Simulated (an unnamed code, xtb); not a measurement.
System: CHO, net charge 0, doublet state. It need not be the lowest isomer of its formula. 
Structure (B3LYP-D3(BJ)/def2-TZVP (unnamed code) minimum search):
```xyz
3

C     -0.0532    -0.0464    -0.5816
O     -0.0624     0.0024     0.5892
H      0.8184     0.2590    -1.2239
```
Charge 0, spin multiplicity 2.

Harmonic wavenumbers from GFN2-xTB (xtb, at its own minimum), cm⁻¹: 1046, 1947, 2755.

Problem. Give the harmonic wavenumbers at B3LYP-D3(BJ)/def2-TZVP (unnamed code, finite differences of forces, unscaled).

Solution. 1108, 1935, 2643 cm⁻¹. Zero-point energy 8.1 kcal/mol.

Problem. From these and the geometry, give the ideal-gas thermochemistry at 298.15 K and 1 atm (rigid rotor, harmonic oscillator).

Solution. Point group Cs, rotational symmetry number 1. Rotational constants 718, 45.07, 42.41 GHz. S(trans) 36.03, S(rot) 16.11, S(vib) 0.06, S(elec, spin only) 1.38, S 53.6 cal/(mol K). H(298) - H(0) 2.39 kcal/mol; G - E(el) -5.5 kcal/mol.
